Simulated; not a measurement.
Input file:

```yaml
crystal:
  periodic: [false, false, false]
  atoms:
    - {symbol: Al, position_ang: [0.000000, -0.126594, 0.740296]}
    - {symbol: Li, position_ang: [0.000000, 0.270015, -3.253112]}
    - {symbol: H, position_ang: [0.000000, 1.529377, 2.585003]}
basis:
  gaussian: {orbitals: aug-cc-pVTZ}
magnetization: {spin_polarized: false, initial_magnetization: 1}
correlation: {method: ccsdtq, electrons: all}
accuracy: high
scf: {omitted_lower_state_checks: [cluster_reference]}
```

```sh
$ dft run in.yaml --threads 1 --pin off --events-out ev --progress --plain --max-ram 2393MiB
```

**Question.** How does this run end?

**Answer.** Out of memory. The input was made wrong on purpose (too large for memory), so the run isn't a sound calculation of what was asked.
```
these checks for a lower state are left out or cut short: cluster_reference
1663 factors; integrals over basis functions are off by at most 3.4e-9 eV
mean field evaluation 1: about -6797.5523 eV, gradient 9.0e0 eV
mean field evaluation 2: about -6797.5527 eV, gradient 9.0e0 eV
mean field evaluation 4: about -6798.4911 eV, gradient 9.1e-1 eV
mean field evaluation 8: about -6798.5104 eV, gradient 5.8e-3 eV
mean field evaluation 16: about -6798.3785 eV, gradient 1.8e0 eV
mean field evaluation 32: about -6798.5097 eV, gradient 1.3e-1 eV
mean field -6798.51043599 eV, -249.8406503267 hartree, gradient 2.3e-8 eV, S^2 0.750000; 4 other end points of the search recorded, 0 dependent functions left out
reference -6798.51043599 eV, -249.8406503267 hartree; 9, 8 occupied and 110, 111 virtual orbitals, 1663 factors
Error: with its amplitudes the run needs 1509.37 GiB of memory by its plan, which may be too low or too high, and 2.33 GiB are given
refused for memory
```

Timing: the CCSDTQ/aug-cc-pVTZ run behind this (3 atoms in its input) lasted 4.9 s of wall time on one thread of Intel Xeon at 2.6 GHz. The host was shared with other jobs. The program was a development build.
